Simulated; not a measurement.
The gradient vanishes at this geometry of SiH3F.

```xyz
5

Si    -0.0573     0.0000     0.0000
F      1.6002     0.0000     0.0000
H      0.0276     1.5130     0.0000
H     -1.5980     0.0000     0.0000
H      0.0276    -1.5130     0.0000
```
Charge 0, spin multiplicity 1.

Is this stationary point a minimum or a saddle point for PBE-D3(BJ)/def2-TZVP, restricted as run? Give the evidence from the Hessian.

First-order saddle, 1013i cm⁻¹. Modes (cm⁻¹): 1013i, 723, 791, 840, 1095, 1261, 1917, 2021, 2071. The lowest imaginary mode moves mainly H4, H3, H5. Stepping along it and relaxing lowers the energy by 2.66 eV: the bonds are kept, in a shape that is tetrahedral (that point against this one: H–Si 1.49 against 1.52/1.54 Å; sorted bond angles differing by up to 72°), and the point group is then C3v (minimum). The finite-difference Hessian keeps the D3 coordination weights fixed.
